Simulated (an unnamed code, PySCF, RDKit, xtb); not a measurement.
# [SiNH3]−: from the formula to a structure, part 2 of 2

Only the formula [SiNH3]− is given (charge -1, odd number of electrons). Aim: find the structure of lowest free energy at 298.15 K, then its properties.

xtb, the unnamed code and PySCF; isolated molecules.

## 13. Density, orbitals and dipole (PBE0/def2-TZVPD)

Contents of input.yaml:

```yaml
crystal:
  periodic: [false, false, false]
  atoms:
    - {symbol: "N", position_ang: [0.251155, -0.080160, 0.681563]}
    - {symbol: Si, position_ang: [0.268056, 0.077751, -1.148695]}
    - {symbol: H, position_ang: [0.945935, -0.706471, 1.070323]}
    - {symbol: H, position_ang: [1.817205, 0.010379, -1.258329]}
    - {symbol: H, position_ang: [-0.651561, -0.371019, 1.034618]}
basis:
  gaussian: {orbitals: def2-TZVPD}
total_charge: -1
output: {forces: true, orbitals: {seedname: orbitals}}
hamiltonian: {xc: {name: PBE0}}
magnetization: {spin_polarized: true, initial_magnetization: 1}
```

Started as:

```sh
$ dft run input.yaml --threads 2 --pin off --max-ram 4350MiB --events-out events.jsonl --progress --plain --runs-dir runs
```

The log of the run, shortened:

```text
Warning: RAYON_NUM_THREADS=2 ignored (pool sized by the plan → 2); use --threads N
Functional definition: PBE0
  name "PBE0"
[...]
628 factors; their error is unknown
[...]
mean field -9411.52088174 eV, -345.8670130459 hartree, gradient 6.7e-5 eV, S^2 0.759587; 2 other end points of the search recorded, 0 dependent functions left out
[...]
reference -9411.52091236 eV, -345.8670141712 hartree; 13, 12 occupied and 94, 95 virtual orbitals, 628 factors
Total energy: -9411.52091236 eV, -345.8670141712 hartree
Atom 0 at     0.251155    -0.080160     0.681563 Å, force     0.001673    -0.006409     0.011516 eV/Å
Atom 1 at     0.268056     0.077751    -1.148695 Å, force     0.003759     0.000644    -0.009066 eV/Å
Atom 2 at     0.945935    -0.706471     1.070323 Å, force    -0.002951     0.003576    -0.001648 eV/Å
Atom 3 at     1.817205     0.010379    -1.258329 Å, force    -0.004485     0.000377     0.000793 eV/Å
Atom 4 at    -0.651561    -0.371019     1.034618 Å, force     0.002004     0.001811    -0.001595 eV/Å
Dipole moment:     0.000578    -0.280855     0.758291 e Å
```

Run time: 9.1 s. Hardware: 2 threads of AMD EPYC (Zen 3), shared host.

## 14. Frequencies after a tight-binding relaxation (GFN2-xTB)

Contents of start.xyz:

```xyz
5
c483
N      0.251155    -0.080160     0.681563
Si     0.268056     0.077751    -1.148695
H      0.945935    -0.706471     1.070323
H      1.817205     0.010379    -1.258329
H     -0.651561    -0.371019     1.034618
```

Started as:

```sh
$ xtb start.xyz --gfn 2 --ohess tight --chrg -1 --uhf 1
```

The log of the run, shortened:

```text
* xtb version 6.7.1
[...]
          :  # basis functions                  17          :
[...]
          :  # electrons                        13          :
[...]
          :  Hamiltonian                  GFN2-xTB          :
[...]
          :  net charge                         -1          :
          :  unpaired electrons                  1          :
[...]
   *** convergence criteria satisfied after 12 iterations ***
[...]
   *** GEOMETRY OPTIMIZATION CONVERGED AFTER 7 ITERATIONS ***
[...]
   *** convergence criteria satisfied after 3 iterations ***
[...]
         ::                     SUMMARY                     ::
         :::::::::::::::::::::::::::::::::::::::::::::::::::::
         :: total energy              -6.213054446682 Eh    ::
         :: gradient norm              0.000131105706 Eh/a0 ::
         :: HOMO-LUMO gap              2.634996158917 eV    ::
         ::.................................................::
         :: SCC energy                -6.264405471062 Eh    ::
         :: -> isotropic ES            0.156470662351 Eh    ::
         :: -> anisotropic ES         -0.015593283438 Eh    ::
         :: -> anisotropic XC         -0.001526576991 Eh    ::
         :: -> dispersion             -0.002667080731 Eh    ::
         :: repulsion energy           0.051351024379 Eh    ::
         :: add. restraining           0.000000000000 Eh    ::
         :: total charge              -1.000000000000 e     ::
         :::::::::::::::::::::::::::::::::::::::::::::::::::::
[...]
         7        1.0000            0.0232121               0.6316 (HOMO)
         8                          0.1200464               3.2666 (LUMO)
[...]
     #   Z          covCN         q      C6AA      α(0)
     1   7 N        2.535    -0.483    32.841     8.511
     2  14 Si       1.729    -0.238   218.077    31.388
     3   1 H        0.860     0.012     2.880     2.658
     4   1 H        0.912    -0.293    21.377     7.232
     5   1 H        0.861     0.003     3.031     2.727
[...]
          | TOTAL ENERGY               -6.213054446682 Eh   |
          | TOTAL ENTHALPY             -6.178695523277 Eh   |
          | TOTAL FREE ENERGY          -6.207526665296 Eh   |
          | GRADIENT NORM               0.000131070020 Eh/α |
[...]
```

## 15. Electronic excitations (TD-PBE0/def2-SVPD)

Contents of run.py:

```python
from pyscf import gto, dft, tdscf

mol = gto.Mole()
mol.atom = [
    ('N', (0.251155, -0.080160, 0.681563)),
    ('Si', (0.268056, 0.077751, -1.148695)),
    ('H', (0.945935, -0.706471, 1.070323)),
    ('H', (1.817205, 0.010379, -1.258329)),
    ('H', (-0.651561, -0.371019, 1.034618)),
]
mol.basis = 'def2-svpd'
mol.verbose = 3
mol.max_memory = 3100
mol.charge = -1
mol.spin = 1
mol.build()

myscf = dft.UKS(mol)
myscf.xc = 'pbe0'
myscf = myscf.density_fit(auxbasis='def2-universal-jkfit')
myscf.max_cycle = 100
myscf.grids.level = 2
myscf.kernel()
if not myscf.converged:
    myscf = myscf.newton().run(myscf.mo_coeff, myscf.mo_occ)

e_final = myscf.e_tot
print(f'total energy: {e_final:.8f} hartree')

td = myscf.TDA()
td.nstates = 5
td.kernel()
td.analyze()
roots = td.e * 27.211386
osc = td.oscillator_strength()
print('state   eV      nm      f')
for i, (w, f) in enumerate(zip(roots, osc), 1):
    print('%3d %9.4f %8.1f %9.5f' % (i, w, 1239.842 / w, f))
```

Started as:

```sh
$ OMP_NUM_THREADS=2 python run.py
```

The log of the run:

```text
WARN: HOMO -0.108974926865539 >= LUMO -0.108974926865539

converged SCF energy = -345.70101132285  <S^2> = 0.75918347  2S+1 = 2.0091625
total energy: -345.70101132 hartree
Excitation energies (eV)
[1.68004689 2.47352491 3.16252912 3.41769028 3.47755665]

** Excitation energies and oscillator strengths **
state   eV      nm      f
  1    1.6800    738.0   0.00456
  2    2.4735    501.2   0.02737
  3    3.1625    392.0   0.00058
  4    3.4177    362.8   0.00259
  5    3.4776    356.5   0.00370
```

The roots found:

```csv
excited state,energy (eV),strength
1,1.680,0.0046
2,2.474,0.0274
3,3.163,0.0006
4,3.418,0.0026
5,3.478,0.0037
```

## 16. One electron fewer at the same geometry (PBE0/def2-TZVPD)

Changes to input.yaml since step 13:

```diff
@@ -10,5 +10,3 @@
   gaussian: {orbitals: def2-TZVPD}
-total_charge: -1
-output: {forces: true, orbitals: {seedname: orbitals}}
-hamiltonian: {xc: {name: PBE0}}
-magnetization: {spin_polarized: true, initial_magnetization: 1}
+total_charge: 0
+hamiltonian: {xc: pbe0}
```

Started as:

```sh
$ dft run input.yaml --threads 2 --pin off --max-ram 4350MiB --events-out events.jsonl --progress --plain --runs-dir runs
```

The log of the run:

```text
Warning: RAYON_NUM_THREADS=2 ignored (pool sized by the plan → 2); use --threads N
Functional definition: PBE0
  name "PBE0"
  parameter a = 0.25
  parameter kappa = 0.804
  parameter beta = 0.06672455060314922
  exchange = (1 - a)*pbe_x(kappa = kappa, mu = beta*pi^2/3) + a*exact_x
  correlation = pbe_c(beta = beta)
628 factors; their error is unknown
mean field evaluation 1: about -9404.7297 eV, gradient 5.8e1 eV
mean field evaluation 2: about -9375.5484 eV, gradient 1.1e2 eV
mean field evaluation 4: about -9411.2715 eV, gradient 3.3e0 eV
mean field evaluation 8: about -9411.3019 eV, gradient 4.0e-2 eV
mean field -9411.30190093 eV, -345.8589656495 hartree, gradient 4.2e-5 eV, S^2 0.000000; 0 other end points of the search recorded, 0 dependent functions left out
reference -9411.30192743 eV, -345.8589666234 hartree; 12, 12 occupied and 95, 95 virtual orbitals, 628 factors
Total energy: -9411.30192743 eV, -345.8589666234 hartree
```

It took 3.6 s on 2 threads of AMD EPYC (Zen 3), shared host.

Difference from the parent: 0.22 eV. Only this spin of the product was run; a higher spin can lie lower.

## 17. Polarisability (PBE0/def2-SVPD)

Changes to start.xyz since step 14:

```diff
@@ -1,3 +1,3 @@
 5
-c483
+H3NSi
 N      0.251155    -0.080160     0.681563
```

Contents of input.py:

```python
import numpy
from pyscf import gto, dft
from pyscf.prop.polarizability import uks

molecule = gto.M(
    atom='start.xyz',
    verbose=3,
    spin=1,
    basis='def2-svpd',
    max_memory=3100,
    charge=-1,
)

mf = dft.UKS(molecule, xc='pbe0')
mf = mf.density_fit(auxbasis='def2-universal-jkfit')
mf.max_cycle = 100
mf.grids.level = 3
mf.kernel()
if not mf.converged:
    mf = mf.newton().run(mf.mo_coeff, mf.mo_occ)

energy = mf.e_tot
print('E(%s) = %.9f' % ('PBE0', energy))
pol = uks.Polarizability(mf)
alpha = pol.polarizability()
print('isotropic polarizability %.4f bohr^3' % (numpy.trace(alpha) / 3))
alpha_w = pol.polarizability_with_freq(freq=0.0773)
```

Started as:

```sh
$ OMP_NUM_THREADS=2 python input.py
```

The log of the run:

```text
WARN: HOMO -0.108974726496682 >= LUMO -0.108974726496682

converged SCF energy = -345.701011538703  <S^2> = 0.75918347  2S+1 = 2.0091625
E(PBE0) = -345.701011539
isotropic polarizability 66.5959 bohr^3
```

## 18. The quartet at the same geometry (PBE0/def2-TZVPD)

Changes to input.yaml since step 16:

```diff
@@ -10,3 +10,4 @@
   gaussian: {orbitals: def2-TZVPD}
-total_charge: 0
+total_charge: -1
+magnetization: {spin_polarized: true, initial_magnetization: 3}
 hamiltonian: {xc: pbe0}
```

Started as:

```sh
$ dft run input.yaml --threads 2 --pin off --max-ram 4350MiB --events-out events.jsonl --progress --plain --runs-dir runs
```

The log of the run:

```text
Warning: RAYON_NUM_THREADS=2 ignored (pool sized by the plan → 2); use --threads N
Functional definition: PBE0
  name "PBE0"
  parameter a = 0.25
  parameter kappa = 0.804
  parameter beta = 0.06672455060314922
  exchange = (1 - a)*pbe_x(kappa = kappa, mu = beta*pi^2/3) + a*exact_x
  correlation = pbe_c(beta = beta)
628 factors; their error is unknown
mean field evaluation 1: about -9407.7390 eV, gradient 9.0e0 eV
mean field evaluation 2: about -9408.2037 eV, gradient 6.8e0 eV
mean field evaluation 4: about -9408.4758 eV, gradient 8.8e-1 eV
mean field evaluation 8: about -9408.5068 eV, gradient 2.1e-1 eV
mean field evaluation 16: about -9408.5076 eV, gradient 1.7e-3 eV
mean field evaluation 32: about -9407.5389 eV, gradient 4.5e0 eV
mean field -9408.50759247 eV, -345.7562767076 hartree, gradient 2.1e-5 eV, S^2 3.753776; 5 other end points of the search recorded, 0 dependent functions left out
reference -9408.50762214 eV, -345.7562777980 hartree; 14, 11 occupied and 93, 96 virtual orbitals, 628 factors
Total energy: -9408.50762214 eV, -345.7562777980 hartree
```

Run time: 11 s. Hardware: 2 threads of AMD EPYC (Zen 3), shared host.

It lies 3.01 eV above the doublet.

## 19. Stability of the SCF solution (PBE0/def2-SVP)

start.xyz is that of step 17.

Contents of input.py:

```python
# H3NSi
from pyscf import gto, dft

mol = gto.M(
    atom='start.xyz',
    basis='def2-svp',
    spin=1,
    max_memory=3100,
    charge=-1,
    verbose=3,
)

myscf = dft.UKS(mol, xc='pbe0')
myscf = myscf.density_fit(auxbasis='def2-universal-jkfit')
myscf.grids.level = 3
myscf.max_cycle = 100
myscf.kernel()
if not myscf.converged:
    myscf = myscf.newton().run(myscf.mo_coeff, myscf.mo_occ)

e_final = myscf.e_tot
print('Final energy', e_final)
mo_i, mo_e, stable_i, stable_e = myscf.stability(internal=True, external=True, return_status=True)
print('stable: internal', stable_i, 'external', stable_e)
```

Started as:

```sh
$ OMP_NUM_THREADS=2 python input.py
```

The log of the run:

```text
WARN: HOMO -0.107713421032333 >= LUMO -0.107713421032333

converged SCF energy = -345.681488756995  <S^2> = 0.75570586  2S+1 = 2.0056977
Final energy -345.68148875699484
<class 'pyscf.df.df_jk.DFUKS'> wavefunction is stable in the internal stability analysis
<class 'pyscf.df.df_jk.DFUKS'> wavefunction is stable in the real -> complex stability analysis
<class 'pyscf.df.df_jk.DFUKS'> wavefunction has an UHF/UKS -> GHF/GKS instability
stable: internal True external False
```

The stability test raises a flag; for an open shell a flag towards a general spinor solution can be the free rotation of the spin.

## 20. Summary of results

This closing draws on all 2 parts.

| quantity | value |
| --- | --- |
| lowest structure found | [NH2][SiH] ‡, doublet, C1 |
| next finalist | [NH-][SiH2], doublet, 1.3 kcal/mol higher in G |
| share at equilibrium, among the finalists | 89.7 % |
| funnel | 11 starts, 4 minima at GFN2-xTB, 4 screening runs, 4 relaxed, 2 ranked |
| harmonic wavenumbers, lowest and highest (PBE0-D4/def2-TZVPD) | 285 and 3608 cm⁻¹ |
| rotational constants, same geometry | 4.24, 0.4463, 0.4103 cm⁻¹ |
| HOMO energy (highest over α and β) (PBE0/def2-TZVPD) | 1.72 eV |
| LUMO energy (lowest over α and β) (PBE0/def2-TZVPD) | 4.32 eV |
| lowest excitation (TD-PBE0/def2-SVPD) | 1.68 eV (f = 0.005) |
| strongest of the states computed, same level | 2.47 eV (f = 0.027) |
| vertical detachment energy | 0.22 eV |
| vertical quartet less doublet | +3.01 eV |

**Reading.** `[NH2][SiH]` ‡ comes out lowest. It came from a random start; the drawn patterns missed it. Its margin of 1.3 kcal/mol is inside the likely error of CCSD(T)/def2-SVPD + MP2/def2-TZVPPD - MP2/def2-SVPD with harmonic terms (about 1.5 kcal/mol), so the order of the first two is not settled. HF/STO-3G, r2SCAN-D4/def2-SVPD, PBE0-D4/def2-TZVPD, HF/def2-SVPD and MP2/def2-SVPD already put its bonding pattern lowest among the structures in one piece; GFN2-xTB favours the doublet [NH-][SiH2]. In an anion, excitations above the detachment energy lie in the continuum and hang on the basis, so they needn't be bound states. The stability test raises a flag; for an open shell a flag towards a general spinor solution can be the free rotation of the spin. Lowest found is not proven lowest: the search is finite, and each finalist counts with one conformer.

‡ marks the bonded skeleton alone, with all bonds drawn single: no Lewis structure was assigned that passes a check against the bond lengths.
